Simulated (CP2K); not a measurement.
# A workflow on CH2BF (SMILES B[C]F), part 2 of 2

CP2K 2026.2. The steps go on from the part before.

## 5. Energy and forces at GFN1-xTB (run 4)

The input, mol.inp:

```
&GLOBAL
   PROJECT mol
   RUN_TYPE ENERGY_FORCE
   PRINT_LEVEL MEDIUM
&END GLOBAL

&FORCE_EVAL
   METHOD Quickstep
   &DFT
      MULTIPLICITY 3
      UNRESTRICTED_KOHN_SHAM T
      &QS
         METHOD XTB
         EPS_DEFAULT 1.0E-10
         &XTB
            GFN_TYPE 1
            CHECK_ATOMIC_CHARGES F
         &END XTB
      &END QS
      &POISSON
         PERIODIC NONE
         POISSON_SOLVER ANALYTIC
      &END POISSON
      &SCF
         SCF_GUESS ATOMIC
         EPS_SCF 1.0E-06
         MAX_SCF 100
         ADDED_MOS 2
         &DIAGONALIZATION
            ALGORITHM STANDARD
         &END DIAGONALIZATION
         &MIXING
            METHOD BROYDEN_MIXING
            ALPHA 0.4
            NBUFFER 8
         &END MIXING
         &SMEAR ON
            METHOD FERMI_DIRAC
            ELECTRONIC_TEMPERATURE [K] 300
         &END SMEAR
      &END SCF
      &PRINT
         &MOMENTS
            PERIODIC F
            REFERENCE COM
            MAX_MOMENT 1
         &END MOMENTS
         &MO ON
            ENERGIES T
            OCCUPATION_NUMBERS T
            NDIGITS 6
            &EACH
               QS_SCF 0
            &END EACH
            ADD_LAST NUMERIC
         &END MO
         &HIRSHFELD OFF
         &END HIRSHFELD
      &END PRINT
   &END DFT
   &SUBSYS
      &CELL
         ABC 11.3 9.8 10.5
         PERIODIC NONE
      &END CELL
      &COORD
         B     -0.048061    -0.496596    -0.833832
         C      1.357389    -0.066686    -0.958372
         F      2.173569     0.650194    -0.222862
         H     -0.537241    -1.151346    -1.666392
         H     -1.115610     0.078530     0.829720
      &END COORD
      &TOPOLOGY
         &CENTER_COORDINATES
         &END CENTER_COORDINATES
      &END TOPOLOGY
   &END SUBSYS
   &PRINT
      &FORCES ON
      &END FORCES
   &END PRINT
&END FORCE_EVAL
```

Command:

```
$ OMP_NUM_THREADS=1 cp2k.psmp -i mol.inp > mol.out 2>&1
```

The program printed:

```text
CP2K| version string:                                       CP2K version 2026.2
[...]
 GLOBAL| Method name                                                        CP2K
[...]
 GLOBAL| Run type                                                   ENERGY_FORCE
[...]
                             - Atoms:                                          5
[...]
                             - Spherical basis functions:                     16
[...]
 Number of electrons:                                                          9
[...]
     1 NoMix/Diag. 0.40E+00    0.0     0.79574223        -9.4041773745 -9.40E+00
[...]
    54 Broy./Diag. 0.40E+00    0.0     0.00000081        -9.4809571420 -8.50E-08
  *** SCF run converged in    54 steps ***
[...]
  Fermi energy:                                                -0.39387347054794
[...]
 TB_DIPOLE| Moment [Debye]         -0.76548007      -0.39286423      -0.20483665
 TB_DIPOLE| Derivative [a.u.]       0.00000000       0.00000000       0.00000000
[...]
 ENERGY| Total FORCE_EVAL ( QS ) energy [hartree]             -9.480957307135460
 FORCES| Atomic forces [hartree/bohr]
 FORCES|   Atom     x               y               z               |f|
 FORCES|      1  6.65343090E-02  2.30807128E-02 -1.61387788E-03   7.04424459E-02
 FORCES|      2 -9.11700424E-02 -2.72565451E-03  5.22826767E-02   1.05132698E-01
 FORCES|      3  5.20196138E-03 -8.12075164E-03 -1.75512257E-02   2.00262960E-02
 FORCES|      4 -1.05977518E-02 -3.58269503E-04  6.00280412E-03   1.21850054E-02
 FORCES|      5  3.00315238E-02 -1.18760372E-02 -3.91203773E-02   5.07280652E-02
 FORCES| Sum    -1.94289029E-16  9.54097912E-17 -2.49800181E-16
 FORCES| Total atomic force                                       3.30531973E-16
[...]
```

It took 0.34 s on 1 thread of Arm Neoverse V2, shared host.

## 6. Energy and gradient at GFN1-xTB (run 5)

The input, molecule.inp:

```
&FORCE_EVAL
  METHOD Quickstep
  &DFT
    MULTIPLICITY 3
    LSD T
    &QS
      METHOD XTB
      EPS_DEFAULT 1.0E-10
      &XTB
        GFN_TYPE 1
        CHECK_ATOMIC_CHARGES F
      &END XTB
    &END QS
    &POISSON
      PERIODIC NONE
      POISSON_SOLVER ANALYTIC
    &END POISSON
    &SCF
      SCF_GUESS ATOMIC
      EPS_SCF 1.0E-06
      MAX_SCF 100
      ADDED_MOS 2
      &DIAGONALIZATION
        ALGORITHM STANDARD
      &END DIAGONALIZATION
      &MIXING
        METHOD BROYDEN_MIXING
        ALPHA 0.4
        NBUFFER 8
      &END MIXING
      &SMEAR ON
        METHOD FERMI_DIRAC
        ELECTRONIC_TEMPERATURE [K] 300
      &END SMEAR
    &END SCF
    &PRINT
      &MOMENTS
        PERIODIC F
        REFERENCE COM
        MAX_MOMENT 1
      &END MOMENTS
      &MO ON
        ENERGIES T
        OCCUPATION_NUMBERS T
        NDIGITS 6
        &EACH
          QS_SCF 0
        &END EACH
        ADD_LAST NUMERIC
      &END MO
      &HIRSHFELD OFF
      &END HIRSHFELD
    &END PRINT
  &END DFT
  &SUBSYS
    &CELL
      ABC 11.4 9.8 10.7
      PERIODIC NONE
    &END CELL
    &COORD
      B      0.104453    -0.578761    -1.071493
      C      1.509903    -0.148851    -1.196033
      F      2.326083     0.568029    -0.460523
      H     -0.384727    -1.233511    -1.904053
      H     -1.115610     0.078530     0.829720
    &END COORD
    &TOPOLOGY
      &CENTER_COORDINATES
      &END CENTER_COORDINATES
    &END TOPOLOGY
  &END SUBSYS
  &PRINT
    &FORCES ON
    &END FORCES
  &END PRINT
&END FORCE_EVAL
&GLOBAL
  PROJECT_NAME molecule
  RUN_TYPE ENERGY_FORCE
  PRINT_LEVEL MEDIUM
&END GLOBAL
```

Command:

```
$ OMP_NUM_THREADS=1 cp2k.psmp molecule.inp > molecule.out
```

The program printed:

```text
CP2K| version string:                                       CP2K version 2026.2
[...]
 GLOBAL| Method name                                                        CP2K
[...]
 GLOBAL| Run type                                                   ENERGY_FORCE
[...]
                             - Atoms:                                          5
[...]
                             - Spherical basis functions:                     16
[...]
 Number of electrons:                                                          9
[...]
     1 NoMix/Diag. 0.40E+00    0.0     0.90461779        -9.3681228159 -9.37E+00
[...]
    81 Broy./Diag. 0.40E+00    0.0     0.00000063        -9.4577842457 -5.98E-07
  *** SCF run converged in    81 steps ***
[...]
  Fermi energy:                                                -0.39597402641177
[...]
 TB_DIPOLE| Moment [Debye]         -0.81814086      -0.49875579      -0.35630825
 TB_DIPOLE| Derivative [a.u.]       0.00000000       0.00000000       0.00000000
[...]
 ENERGY| Total FORCE_EVAL ( QS ) energy [hartree]             -9.457782014548112
 FORCES| Atomic forces [hartree/bohr]
 FORCES|   Atom     x               y               z               |f|
 FORCES|      1  7.17107341E-02  2.09900435E-02 -8.61391844E-03   7.52144328E-02
 FORCES|      2 -7.96245066E-02 -5.10605994E-03  4.11241799E-02   8.97626430E-02
 FORCES|      3  1.04639280E-03 -7.31202084E-03 -1.36222120E-02   1.54959752E-02
 FORCES|      4 -1.15193185E-02 -6.03476081E-04  6.19019027E-03   1.30911167E-02
 FORCES|      5  1.83866982E-02 -7.96848662E-03 -2.50782397E-02   3.21011769E-02
 FORCES| Sum    -1.94289029E-16  1.19695920E-16 -4.16333634E-17
 FORCES| Total atomic force                                       2.31966974E-16
[...]
```

Wall time 0.36 s (1 thread of Arm Neoverse V2, shared host).

## 7. Energy and forces at GFN1-xTB (run 6)

Edit molecule.inp of step 6 so:

```diff
@@ -1,6 +1,12 @@
+&GLOBAL
+  PROJECT molecule
+  RUN_TYPE ENERGY_FORCE
+  PRINT_LEVEL MEDIUM
+&END GLOBAL
+
 &FORCE_EVAL
-  METHOD Quickstep
+  METHOD QUICKSTEP
   &DFT
     MULTIPLICITY 3
-    LSD T
+    UKS T
     &QS
@@ -56,3 +62,3 @@
     &CELL
-      ABC 11.4 9.8 10.7
+      ABC 11.7 9.8 11.2
       PERIODIC NONE
@@ -60,6 +66,6 @@
     &COORD
-      B      0.104453    -0.578761    -1.071493
-      C      1.509903    -0.148851    -1.196033
-      F      2.326083     0.568029    -0.460523
-      H     -0.384727    -1.233511    -1.904053
+      B      0.409482    -0.743090    -1.546817
+      C      1.814932    -0.313180    -1.671357
+      F      2.631112     0.403700    -0.935847
+      H     -0.079698    -1.397840    -2.379377
       H     -1.115610     0.078530     0.829720
@@ -76,6 +82 @@
 &END FORCE_EVAL
-&GLOBAL
-  PROJECT_NAME molecule
-  RUN_TYPE ENERGY_FORCE
-  PRINT_LEVEL MEDIUM
-&END GLOBAL
```

Command:

```
$ OMP_NUM_THREADS=1 cp2k.psmp molecule.inp > molecule.out
```

The program printed:

```text
CP2K| version string:                                       CP2K version 2026.2
 CP2K| Input file name                                              molecule.inp

[... 50 lines left out ...]
 xTB| tblite SCC mixer min weight:                                     1.000E+00
[... 1 line left out ...]
 xTB| tblite SCC mixer weight factor:                                  1.000E-02
[... 259 lines left out ...]
  Core Hamiltonian energy:                                     -9.49750069457851
[... 1 line left out ...]
  Electronic energy:                                            0.00813804658350
[... 1 line left out ...]
  Dispersion energy:                                           -0.00084221614834
[... 2 lines left out ...]
  Fermi energy:                                                -0.39847196962964
[... 1 line left out ...]
  Total energy:                                                -9.43908899627631
  Total energy (extrapolated to T->0):                         -9.43777492029167

 *******************************************************************************
 *   ___                                                                       *
 *  /   \                                                                      *
 * [ABORT]                                                                     *
 *  \___/     SCF run NOT converged. To continue the calculation regardless,   *
 *    |             please set the keyword IGNORE_CONVERGENCE_FAILURE.         *
 *  O/|                                                                        *
 * /| |                                                                        *
 * / \                                                            qs_scf.F:702 *
 *******************************************************************************

 ===== Routine Calling Stack =====

            4 scf_env_do_scf
            3 qs_energies
            2 qs_forces
            1 CP2K

Program received signal SIGABRT: Process abort signal.
```

It took 0.36 s on 1 thread of Arm Neoverse V2, shared host.

The run stopped without converging.

## 8. Energy and forces at GFN1-xTB (run 7)

The input, molecule.inp:

```
&GLOBAL
    PROJECT molecule
    RUN_TYPE ENERGY_FORCE
    PRINT_LEVEL MEDIUM
&END

&FORCE_EVAL
    METHOD QS
    &DFT
        CHARGE 0
        MULTIPLICITY 3
        UKS T
        &QS
            METHOD XTB
            EPS_DEFAULT 1.0E-10
            &XTB
                GFN_TYPE 1
                CHECK_ATOMIC_CHARGES F
            &END
        &END
        &POISSON
            PERIODIC NONE
            POISSON_SOLVER ANALYTIC
        &END
        &SCF
            SCF_GUESS ATOMIC
            EPS_SCF 1.0E-06
            MAX_SCF 40
            &OT ON
                MINIMIZER CG
                PRECONDITIONER FULL_SINGLE_INVERSE
            &END
            &OUTER_SCF
                EPS_SCF 1.0E-06
                MAX_SCF 10
            &END
        &END
        &PRINT
            &MOMENTS
                PERIODIC F
                REFERENCE COM
                MAX_MOMENT 1
            &END
            &MO_CUBES
                NLUMO 5
                NHOMO -1
                WRITE_CUBE F
            &END
            &HIRSHFELD OFF
            &END
        &END
    &END
    &SUBSYS
        &CELL
            ABC [angstrom] 11.7 9.8 11.2
            PERIODIC NONE
        &END
        &COORD
            B      0.409482    -0.743090    -1.546817
            C      1.814932    -0.313180    -1.671357
            F      2.631112     0.403700    -0.935847
            H     -0.079698    -1.397840    -2.379377
            H     -1.115610     0.078530     0.829720
        &END
        &TOPOLOGY
            &CENTER_COORDINATES
            &END
        &END
    &END
    &PRINT
        &FORCES ON
        &END
    &END
&END
```

Command:

```
$ OMP_NUM_THREADS=1 cp2k.psmp -i molecule.inp > molecule.out 2>&1
```

The program printed:

```text
CP2K| version string:                                       CP2K version 2026.2
[...]
 GLOBAL| Method name                                                        CP2K
[...]
 GLOBAL| Run type                                                   ENERGY_FORCE
[...]
                             - Atoms:                                          5
[...]
                             - Spherical basis functions:                     16
[...]
 Number of electrons:                                                          9
[...]
     1 OT CG       0.80E-01    0.0     0.07176967        -9.3468680529 -9.35E+00
[...]
    25 OT CG       0.20E+00    0.0     0.00000096        -9.4356562556 -4.46E-11
  *** SCF run converged in    25 steps ***
[...]
 TB_DIPOLE| Moment [Debye]         -0.54784418      -0.68826194      -0.85388968
 TB_DIPOLE| Derivative [a.u.]       0.00000000       0.00000000       0.00000000
[...]
 ENERGY| Total FORCE_EVAL ( QS ) energy [hartree]             -9.435656255581984
 FORCES| Atomic forces [hartree/bohr]
 FORCES|   Atom     x               y               z               |f|
 FORCES|      1  7.49727145E-02  1.70962089E-02 -1.67419567E-02   7.86986747E-02
 FORCES|      2 -6.03423218E-02 -5.49358680E-03  2.77565322E-02   6.66468332E-02
 FORCES|      3 -6.40954436E-03 -8.50237246E-03 -1.07225569E-02   1.51111159E-02
 FORCES|      4 -1.12012945E-02 -1.57099497E-03  4.22201051E-03   1.20732098E-02
 FORCES|      5  2.98044617E-03 -1.52925470E-03 -4.51402914E-03   5.62122214E-03
 FORCES| Sum     1.82579646E-16 -7.58941521E-17  1.14491749E-16
 FORCES| Total atomic force                                       2.28481093E-16
[...]
```

Run time: 0.62 s. Hardware: 1 thread of Arm Neoverse V2, shared host.

## 9. Results

What follows sums up all 2 parts.

| quantity | value |
| --- | --- |
| run 7, GFN1-xTB: total energy | -9.43566 Eh |
| run 7, GFN1-xTB: dipole moment (from atomic charges alone) | 1.23 D |
| run 7, GFN1-xTB: HOMO energy (highest over α and β) | -10.67 eV |
| run 7, GFN1-xTB: dispersion energy | -2.21 kJ/mol |
| run 7, GFN1-xTB: largest force on an atom | 4.047 eV/Å |
| run 1, GFN1-xTB | no result (the spin typed was ignored) |
| run 2, GFN1-xTB | no result (the spin typed was ignored) |
| run 3, GFN1-xTB | no result (the spin typed was ignored) |
| run 4, GFN1-xTB | no result (the spin typed was ignored) |
| run 5, GFN1-xTB | no result (the spin typed was ignored) |
| run 6, GFN1-xTB | no result (not converged) |

**Reading.** The dipole (run 7, GFN1-xTB) comes from point charges on the atoms alone, without atomic dipoles, so it is partial. 1 of the 7 runs did not end normally. 5 of the 7 runs ended normally but are set aside, since settings or state are in doubt.
